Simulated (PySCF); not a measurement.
Mapped SMILES: `[CH3:1][C@H:2]([F:3])[C@@H:4]([CH3:5])[F:6]`. Each H is labelled by its parent atom.

Geometry: PBE0-D3(BJ)/def2-SVP; GIAO absolute shieldings from PySCF, gas phase, non-relativistic, averaged over equivalent atoms.

At HF/pcSseg-1 (142 basis functions, 5.1 s wall time on 1 thread of an Arm Neoverse V1, shared host):
```tsv
atoms	σ (ppm)
C2/C4	108.9
C1/C5	171.9
F3/F6	425.8
H(C2)/H(C4)	27.88
H(C1)/H(C5)	30.16
```

Q: Estimate the result of repeating the calculation with PBE0/def2-TZVP.

A: 
```
      atoms  σ at PBE0/def2-TZVP  change
      C2/C4                 93.3   -15.6
      C1/C5                167.6    -4.3
      F3/F6                384.5   -41.3
H(C2)/H(C4)                27.36   -0.52
H(C1)/H(C5)                30.17   +0.01
```

The largest change is at F3/F6 (fluorine on an sp3 carbon). Cost: 234 basis functions, 19 s wall time on 1 thread of an x86-64 server CPU, shared host.
